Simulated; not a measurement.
The input, for the program:

```yaml
crystal:
  periodic: [false, false, false]
  atoms:
    - {symbol: B, position_ang: [0.000000, 0.000000, 0.090069]}
    - {symbol: C, position_ang: [0.000000, 0.000000, -1.358850]}
    - {symbol: H, position_ang: [0.000000, 0.000000, 1.268781]}
basis:
  gaussian: {orbitals: cc-pVTZ}
total_charge: 1
magnetization: {spin_polarized: true, initial_magnetization: 1}
hamiltonian: {xc: {name: r2SCAN}}
```

```sh
$ dft run in.yaml --threads 1 --pin off --events-out ev --progress --plain --max-ram 2816MiB --backend cpu
```

The program prints:

```
436 factors; their error is unknown
mean field evaluation 1: about -1709.6696 eV, gradient 1.7e1 eV
mean field evaluation 2: about -1698.6954 eV, gradient 3.7e1 eV
mean field evaluation 4: about -1711.1823 eV, gradient 1.2e0 eV
mean field evaluation 8: about -1711.1733 eV, gradient 5.2e-2 eV
mean field evaluation 16: about -1712.1689 eV, gradient 1.5e0 eV
mean field evaluation 32: about -1711.1867 eV, gradient 6.3e-1 eV
mean field evaluation 64: about -1708.7524 eV, gradient 4.3e-3 eV
mean field evaluation 96: about -1712.0904 eV, gradient 1.3e-5 eV
mean field evaluation 128: about -1709.1439 eV, gradient 2.8e0 eV
mean field -1712.19500943 eV, -62.9220060289 hartree, gradient 2.5e-5 eV, S^2 1.671010; 14 other end points of the search recorded, 0 dependent functions left out
reference -1712.19501962 eV, -62.9220064037 hartree; 6, 5 occupied and 68, 69 virtual orbitals, 436 factors
Total energy: -1712.19501962 eV, -62.9220064037 hartree
```

Ran on 1 thread of AMD EPYC 7R13, shared host: 11 s wall, 0.19 GiB peak host memory.
